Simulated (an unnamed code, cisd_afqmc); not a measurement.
System: CHN, charge 0, singlet. CHN (SMILES C#N).
wB97X-D3(BJ)/def2-SVP geometry:
```
C
N 1 1.1535
H 1 1.0808 2 180.00
```

Total energies in cc-pVTZ, 10 correlated electrons, 2 frozen orbitals. Radicals and triplets start from unrestricted determinants; spin-orbit coupling is neglected. Correlated methods leave the cores frozen. No relativity. AFQMC/CISD: phaseless, guided by CISD from CCSD amplitudes; bars are statistical, one sigma. Outlying blocks are dropped, and bars are widened where a walk drifts. Over all cases where full CI ran beside it in this data, AFQMC minus full CI had a median of +0.1 mEh and passed +0.4 mEh in a tenth of the cases.

| method | program | energy (Eh) | minus AFQMC/CISD (mEh) |
|---|---|---|---|
| HF | unnamed code | -92.90765 | 368.4 ± 0.4 |
| MP2 | unnamed code | -93.25303 | 23.0 ± 0.4 |
| CCSD | unnamed code | -93.25707 | 19.0 ± 0.4 |
| CCSD(T) | unnamed code | -93.27499 | 1.1 ± 0.4 |
| AFQMC/CISD | cisd_afqmc | -93.2760 ± 0.0004 | 0.0 |

The unnamed code is a first-principles code.
